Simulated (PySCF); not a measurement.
Isomers of C5H8O and their computed core-level spectra.

The calculation used delta-SCF UKS SCAN, pcX-2 on the ionised atom, pcseg-1 elsewhere, spin-free X2C in PySCF. Geometries: PBE0-D3(BJ)/def2-SVP; isolated species, one conformer each.

Line lists (1s up to Mg, 2p3/2 beyond; areas count atoms within a level, one atom standing for each set equivalent by bonding):
1. C 1s: 290.70 (area 1), 290.77 (area 1), 290.81 (area 1), 291.24 (area 1), 292.87 (area 1) eV; O 1s: 537.28 eV
2. C 1s: 290.84 (area 1), 290.85 (area 1), 290.87 (area 1), 290.89 (area 1), 293.12 (area 1) eV; O 1s: 537.76 eV
3. C 1s: 290.31 (area 1), 290.62 (area 1), 290.74 (area 2), 292.96 (area 1) eV; O 1s: 538.57 eV
4. C 1s: 290.72 (area 1), 290.86 (area 2), 290.89 (area 1), 293.35 (area 1) eV; O 1s: 537.92 eV

Structures:
A. `O=CC1CCC1`
B. `C#CC(C)(C)O`
C. `C/C=C(/C)C=O`
D. `C[C@@H]1CCC1=O`

Q: Which list belongs to which compound?

A: 
- 1 = C: another candidate has the same counts of sites, so positions decide. C 1s: 290.70 fully substituted alkene carbon, 290.77 allylic carbon, 290.81 alkene CH carbon, 291.24 allylic carbon, 292.87 aldehyde carbon; O 1s: 537.28 aldehyde oxygen.
- 2 = D: another candidate has the same counts of sites, so positions decide. C 1s: 290.84 methyl carbon, 290.85 sp3 carbon next to a carbonyl, 290.87 sp3 carbon next to a carbonyl, 290.89 four-membered-ring carbon, 293.12 ketone carbonyl carbon; O 1s: 537.76 ketone oxygen.
- 3 = B: another candidate has the same counts of sites, so positions decide. C 1s: 290.31 terminal alkyne carbon, 290.62 alkyne carbon, 290.74 methyl carbon (×2), 292.96 carbinol carbon (C–OH); O 1s: 538.57 alcohol oxygen.
- 4 = A: another candidate has the same counts of sites, so positions decide. C 1s: 290.72 four-membered-ring carbon, 290.86 four-membered-ring carbon (×2), 290.89 sp3 carbon next to a carbonyl, 293.35 aldehyde carbon; O 1s: 537.92 aldehyde oxygen.

1 of these hole states is spin-contaminated (⟨S²⟩ 0.87, against 0.75; counted from 0.85) and less certain.

Timing: 4 timed runs behind this (inputs of 14 atoms) needed 44 to 56 s of wall time each, on one thread (processor not recorded).
